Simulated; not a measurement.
Input file for the program: R-PBE0/def2-TZVPPD on H2S (SMILES S) with ghost functions, monomers drawn apart or pushed together. Files ending in .json are basis or fitting sets from the Basis Set Exchange.

Input:
```yaml
crystal:
  periodic: [false, false, false]
  atoms:
    - {symbol: S, position_ang: [-0.28019333, 0.37876062, 0.35636734]}
    - {symbol: H, position_ang: [-0.42542070, -0.95568377, 0.34686382]}
    - {symbol: H, position_ang: [1.00566485, 0.29105727, 0.73162682]}
basis:
  gaussian:
    orbitals: def2-TZVPPD.json
    ghost_atoms:
      - {symbol: As, position_ang: [0.03345194, -1.02159333, 5.43337149]}
      - {symbol: H, position_ang: [-1.43595890, -1.26345920, 5.11495645]}
      - {symbol: H, position_ang: [-0.17375503, 0.48306669, 5.53860552]}
      - {symbol: H, position_ang: [-0.19326402, -1.22226479, 6.93090171]}
hamiltonian:
  xc: {name: PBE0}
scf: {lower_state_search: off}
```

The head of its log:

```
WARN dft: RAYON_NUM_THREADS=1 ignored (pool sized by the plan → 1); use --threads N
Functional definition: PBE0
these checks for a lower state are left out or cut short: stability, starts, cluster_reference, orbital_swaps, neighbouring_geometries, increment
integrals: 0.09 GiB planned
1029 factors; their error is unknown
mean field: 0.70 GiB planned
mean field evaluation 1: about -10864.0645 eV, gradient 1.2e1 eV
mean field evaluation 2: about -10864.2126 eV, gradient 1.1e1 eV
```

Q: Give the final energy of this run.

A: -399.2635 hartree.
